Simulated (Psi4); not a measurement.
# [HO2]− (SMILES [O-]O): HF-3c/MINIX

What is the electrostatic solvation energy at fixed shape (C-PCM, water) of [HO2]− at HF-3c/MINIX? 

The results are computed with Psi4 1.11.

2 further runs of the same task are left out: 2 set aside as unsound or not needed.

### Step 1. The molecule

The species is [HO2]− (3 atoms), meant as a singlet with charge -1. SMILES: `[O-]O`. Geometry: relaxed at GFN2-xTB.

Bond lengths: O1–O2 1.458 Å, O2–H3 0.963 Å. Angles: O1–O2–H3 100.3°.

### Step 2. The energy at HF-3c/MINIX

The input, ho2.xyz:

```xyz
3
HO2
O     -0.355040     1.013280    -0.080710
O     -0.244450    -0.436620    -0.180910
H      0.599490    -0.576670     0.261620
```

The input, job.py:

```python
import psi4

psi4.set_memory('1600 MB')
psi4.set_num_threads(1)
psi4.core.set_output_file('run.log', False)

with open('ho2.xyz') as f:
    atoms = ''.join(f.readlines()[2:])
mol = psi4.geometry('-1 1\n' + atoms + 'symmetry c1')

psi4.set_options({
    'reference': 'rks',
    'scf_type': 'pk',
})

E = psi4.energy('hf-3c')
print('E =', round(E, 9))
```

Started as:

```
$ python job.py
```

run.log:

```text
=> Loading Basis Set <=

    Name: MINIX
    Role: ORBITAL
    Keyword: BASIS

   => HF3C: Empirical Dispersion <=

        s6 =       1.000000
        s8 =       0.877700
        a1 =       0.417100
        a2 =       2.914900

         ---------------------------------------------------------
                                   SCF
                              RKS Reference
                        1 Threads,   1525 MiB Core
         ---------------------------------------------------------

  ==> Geometry <==

    Molecular point group: c1
    Full point group: Cs

    Geometry (in Angstrom), charge = -1, multiplicity = 1:

       Center              X                  Y                   Z               Mass
    ------------   -----------------  -----------------  -----------------  -----------------
         O           -0.054558543767     0.754904480622     0.000000000000    15.994914619570
         O           -0.005153602185    -0.701817644509    -0.000000000000    15.994914619570
         H            0.947675088160    -0.842526613145     0.000000000000     1.007825032230

  Running in c1 symmetry.

  Rotational constants: A =     20.16330  B =      0.94568  C =      0.90331 [cm^-1]
  Rotational constants: A = 604480.50384  B =  28350.73212  C =  27080.62413 [MHz]
  Nuclear repulsion =   29.875865342683984

  Charge       = -1
  Multiplicity = 1
  Electrons    = 18
  Nalpha       = 9
  Nbeta        = 9

  ==> Algorithm <==

  SCF Algorithm Type is PK.
  DIIS enabled.
  MOM disabled.
  Fractional occupation disabled.
  Guess Type is SAD.
  Energy threshold   = 1.00e-06
  Density threshold  = 1.00e-06
  Integral threshold = 1.00e-12

  ==> Primary Basis <==

  Basis Set: MINIX
    Blend: MINIX
    Number of shells: 7
    Number of basis functions: 11
    Number of Cartesian functions: 11
    Spherical Harmonics?: true
    Max angular momentum: 1

  ==> Integral Setup <==

  Using in-core PK algorithm.
   Calculation information:
      Number of atoms:                   3
      Number of AO shells:               7
      Number of primitives:             21
      Number of atomic orbitals:        11
      Number of basis functions:        11

      Integral cutoff                 1.00e-12
      Number of threads:                 1

  Performing in-core PK
  Using 4422 doubles for integral storage.
  We computed 378 shell quartets total.
  Whereas there are 406 unique shell quartets.

  ==> DiskJK: Disk-Based J/K Matrices <==

    J tasked:                  Yes
    K tasked:                  Yes
    wK tasked:                  No
    Memory [MiB]:             1144
    Schwarz Cutoff:          1E-12

  Minimum eigenvalue in the overlap matrix is 3.4503512292E-01.
  Reciprocal condition number of the overlap matrix is 1.9164570903E-01.
    Using symmetric orthogonalization.

  ==> Pre-Iterations <==

  SCF Guess: Superposition of Atomic Densities via on-the-fly atomic UHF (no occupation information).

   -------------------------
    Irrep   Nso     Nmo
   -------------------------
     A         11      11
   -------------------------
    Total      11      11
   -------------------------

  ==> Iterations <==

                        Total Energy        Delta E     RMS |[F,P]|

   @RKS iter SAD:  -147.98510190266785   -1.47985e+02   0.00000e+00
   @RKS iter   1:  -149.03984099391641   -1.05474e+00   2.42659e-02 ADIIS/DIIS
   @RKS iter   2:  -149.11941469167331   -7.95737e-02   7.06227e-03 ADIIS/DIIS
   @RKS iter   3:  -149.12598521740736   -6.57053e-03   1.14186e-03 ADIIS/DIIS
   @RKS iter   4:  -149.12616463039825   -1.79413e-04   1.57270e-04 ADIIS/DIIS
   @RKS iter   5:  -149.12616795273820   -3.32234e-06   3.02993e-05 DIIS
   @RKS iter   6:  -149.12616813214748   -1.79409e-07   9.89284e-06 DIIS
   @RKS iter   7:  -149.12616816426163   -3.21141e-08   3.56335e-06 DIIS
   @RKS iter   8:  -149.12616816917853   -4.91690e-09   6.31282e-07 DIIS
  Energy and wave function converged.

  ==> Post-Iterations <==

    Orbital Energies [Eh]
    ---------------------

    Doubly Occupied:

       1A    -19.888312     2A    -19.663617     3A     -0.972244
       4A     -0.647108     5A     -0.245275     6A     -0.149606
       7A     -0.094900     8A      0.050747     9A      0.073151

    Virtual:

      10A      0.882143    11A      0.981372

    Final Occupation by Irrep:
              A
    DOCC [     9 ]
    NA   [     9 ]
    NB   [     9 ]

  @RKS Final Energy:  -149.12616816917853

   => Energetics <=

    Nuclear Repulsion Energy =             29.8758653426839835
    One-Electron Energy =                -274.8693128185641967
    Two-Electron Energy =                  95.8974867090599474
    Total Energy =                       -149.1261681691785554

Computation Completed

Properties will be evaluated at   0.000000,   0.000000,   0.000000 [a0]

Properties computed using the SCF density matrix

 Multipole Moments:

 ------------------------------------------------------------------------------------
     Multipole            Electronic (a.u.)      Nuclear  (a.u.)        Total (a.u.)
 ------------------------------------------------------------------------------------

 L = 1.  Multiply by 2.5417464519 to convert [e a0] to [Debye]
 Dipole X            :         -0.3604363            0.8881296            0.5276933
 Dipole Y            :          0.3188608           -0.7895879           -0.4707271
 Dipole Z            :         -0.0000000            0.0000000           -0.0000000
 Magnitude           :                                                    0.7071380

 ------------------------------------------------------------------------------------

	total time  =          2 seconds =       0.03 minutes
```

On the terminal:

```text
E = -149.126168169
```

Run time: 2.7 s. Hardware: 1 thread of Intel Xeon 6975P-C (Granite Rapids), shared host; peak memory 0.19 GiB.

### Step 3. The energy at HF-3c/MINIX (C-PCM water)

The input, calc.inp:

```
memory 1.6 GB

molecule m {
  -1 1
  O     -0.355040     1.013280    -0.080710
  O     -0.244450    -0.436620    -0.180910
  H      0.599490    -0.576670     0.261620
  symmetry c1
}

set {
  scf_type pk
  pcm true
}

pcm = {
  Units = Angstrom
  Medium {
    SolverType = CPCM
    Solvent = Water
  }
  Cavity {
    Type = GePol
    RadiiSet = UFF
    Scaling = False
    Area = 0.3
    Mode = Implicit
  }
}

energy("hf-3c")
```

Started as:

```
$ psi4 -n 1 calc.inp calc.out
```

calc.out:

```text
Psi4 1.11 release

  PCM or DDX continuum solvation does not make use of molecular symmetry: further calculations in C1 point group.

   => Loading Basis Set <=

    Name: MINIX
    Role: ORBITAL
    Keyword: BASIS

   => HF3C: Empirical Dispersion <=

        s6 =       1.000000
        s8 =       0.877700
        a1 =       0.417100
        a2 =       2.914900

         ---------------------------------------------------------
                                   SCF
                              RHF Reference
                        1 Threads,   1525 MiB Core
         ---------------------------------------------------------

  ==> Geometry <==

    Molecular point group: c1
    Full point group: Cs

    Geometry (in Angstrom), charge = -1, multiplicity = 1:

       Center              X                  Y                   Z               Mass
    ------------   -----------------  -----------------  -----------------  -----------------
         O           -0.054558543767     0.754904480622     0.000000000000    15.994914619570
         O           -0.005153602185    -0.701817644509    -0.000000000000    15.994914619570
         H            0.947675088160    -0.842526613145     0.000000000000     1.007825032230

  Running in c1 symmetry.

  Rotational constants: A =     20.16330  B =      0.94568  C =      0.90331 [cm^-1]
  Rotational constants: A = 604480.50384  B =  28350.73212  C =  27080.62413 [MHz]
  Nuclear repulsion =   29.875865342683984

  Charge       = -1
  Multiplicity = 1
  Electrons    = 18
  Nalpha       = 9
  Nbeta        = 9

  ==> Algorithm <==

  SCF Algorithm Type is PK.
  DIIS enabled.
  MOM disabled.
  Fractional occupation disabled.
  Guess Type is SAD.
  Energy threshold   = 1.00e-06
  Density threshold  = 1.00e-06
  Integral threshold = 1.00e-12

  ==> Primary Basis <==

  Basis Set: MINIX
    Blend: MINIX
    Number of shells: 7
    Number of basis functions: 11
    Number of Cartesian functions: 11
    Spherical Harmonics?: true
    Max angular momentum: 1

  **PSI4:PCMSOLVER Interface Active**

-----------------------------------------------------------------------
   PCMSolver: An Open Source API for the Polarizable Continuum Model
                   PCMSolver undefined+0c386ac

 Source repository:
 Documentation:
 PCMSolver initialized on: Tuesday, 08 December 2026 07:45 PM
-----------------------------------------------------------------------

~~~~~~~~~~ PCMSolver ~~~~~~~~~~
Using CODATA 2010 set of constants.
Input parsing done API-side
========== Cavity
Atomic radii set:
Cavity type: GePol
Average tesserae area = 0.3 Ang^2
Solvent probe radius = 1.385 Ang
Number of spheres = 3 [initial = 3; added = 0]
Number of finite elements = 234 (0 pruned)
Number of irreducible finite elements = 234
============ Spheres list (in Angstrom)
 Sphere   on   Radius   Alpha       X            Y            Z
-------- ---- -------- ------- -----------  -----------  -----------
   1      O    1.7500   1.00     -0.054559     0.754904     0.000000
   2      O    1.7500   1.00     -0.005154     -0.701818     -0.000000
   3      H    1.4430   1.00     0.947675     -0.842527     0.000000
========== Static solver
Solver Type: C-PCM
PCM matrix hermitivitized
Correction = 0.00
============ Medium
Medium initialized from solvent built-in data.
Solvent name:          Water
Static  permittivity = 78.39
Optical permittivity = 1.78
Solvent radius =       1.39 Ang
.... Inside
Green's function type: vacuum
.... Outside
Green's function type: uniform dielectric
Permittivity = 78.39

  ==> Integral Setup <==

  Using in-core PK algorithm.
   Calculation information:
      Number of atoms:                   3
      Number of AO shells:               7
      Number of primitives:             21
      Number of atomic orbitals:        11
      Number of basis functions:        11

      Integral cutoff                 1.00e-12
      Number of threads:                 1

  Performing in-core PK
  Using 4422 doubles for integral storage.
  We computed 378 shell quartets total.
  Whereas there are 406 unique shell quartets.

  ==> DiskJK: Disk-Based J/K Matrices <==

    J tasked:                  Yes
    K tasked:                  Yes
    wK tasked:                  No
    Memory [MiB]:             1144
    Schwarz Cutoff:          1E-12

  Minimum eigenvalue in the overlap matrix is 3.4503512292E-01.
  Reciprocal condition number of the overlap matrix is 1.9164570903E-01.
    Using symmetric orthogonalization.

  ==> Pre-Iterations <==

  SCF Guess: Superposition of Atomic Densities via on-the-fly atomic UHF (no occupation information).

   -------------------------
    Irrep   Nso     Nmo
   -------------------------
     A         11      11
   -------------------------
    Total      11      11
   -------------------------

  ==> Iterations <==

                        Total Energy        Delta E     RMS |[F,P]|

   @RHF iter SAD:  -147.98510396811508   -1.47985e+02   0.00000e+00
   @RHF iter   1:  -149.19478527534324   -1.20968e+00   2.05206e-02 ADIIS/DIIS
   @RHF iter   2:  -149.25237878341935   -5.75935e-02   6.95624e-03 ADIIS/DIIS
   @RHF iter   3:  -149.25959436912331   -7.21559e-03   1.31972e-03 ADIIS/DIIS
   @RHF iter   4:  -149.25988495766654   -2.90589e-04   1.38942e-04 ADIIS/DIIS
   @RHF iter   5:  -149.25988751985770   -2.56219e-06   2.96859e-05 DIIS
   @RHF iter   6:  -149.25988769763399   -1.77776e-07   1.01731e-05 DIIS
   @RHF iter   7:  -149.25988773369016   -3.60562e-08   3.24089e-06 DIIS
   @RHF iter   8:  -149.25988773760483   -3.91466e-09   4.68436e-07 DIIS
  Energy and wave function converged.

  ==> Post-Iterations <==

    Orbital Energies [Eh]
    ---------------------

    Doubly Occupied:

       1A    -20.128757     2A    -19.911192     3A     -1.218636
       4A     -0.897100     5A     -0.490276     6A     -0.398347
       7A     -0.341158     8A     -0.203625     9A     -0.181040

    Virtual:

      10A      0.631693    11A      0.750793

    Final Occupation by Irrep:
              A
    DOCC [     9 ]
    NA   [     9 ]
    NB   [     9 ]

  @RHF Final Energy:  -149.25988773760483

   => Energetics <=

    Nuclear Repulsion Energy =             29.8758653426839835
    One-Electron Energy =                -274.9974051108299591
    Two-Electron Energy =                  96.0264985350942766
    PCM Polarization Energy =              -0.1346391021948533
    Total Energy =                       -149.2598877376048279

Computation Completed

Properties will be evaluated at   0.000000,   0.000000,   0.000000 [a0]

Properties computed using the SCF density matrix

 Multipole Moments:

 ------------------------------------------------------------------------------------
     Multipole            Electronic (a.u.)      Nuclear  (a.u.)        Total (a.u.)
 ------------------------------------------------------------------------------------

 L = 1.  Multiply by 2.5417464519 to convert [e a0] to [Debye]
 Dipole X            :         -0.2817834            0.8881296            0.6063462
 Dipole Y            :          0.2425511           -0.7895879           -0.5470368
 Dipole Z            :         -0.0000000            0.0000000           -0.0000000
 Magnitude           :                                                    0.8166425

 ------------------------------------------------------------------------------------

	total time  =          2 seconds =       0.03 minutes

    Psi4 run time: 0:00:02.00
```

Run time: 2.8 s. Hardware: 1 thread of Intel Xeon 6975P-C (Granite Rapids), shared host; peak memory 0.2 GiB.

### Step 4. Summary of results

At HF-3c/MINIX:

```
                                                           quantity          value
                                            gas phase: total energy  -149.12617 Eh
                                             gas phase: HOMO energy        1.99 eV
                                             gas phase: LUMO energy       24.00 eV
   gas phase: HOMO–LUMO gap (to an unbound level, set by the basis)       22.01 eV
                                         C-PCM, water: total energy  -149.25989 Eh
                                          C-PCM, water: HOMO energy       -4.93 eV
                                          C-PCM, water: LUMO energy       17.19 eV
C-PCM, water: HOMO–LUMO gap (to an unbound level, set by the basis)       22.12 eV
                           C-PCM, water: solvent term in the energy  -353.5 kJ/mol
                   energy change from gas to solvent at fixed shape      -3.639 eV
```

The solvent model (C-PCM, water) lowers the energy by 3.64 eV (−351 kJ/mol) at the same shape. It holds the electrostatic part alone, without cavity or dispersion terms. The HOMO (gas phase) lies at positive energy, 1.99 eV; only total energies tell whether the electron is bound.
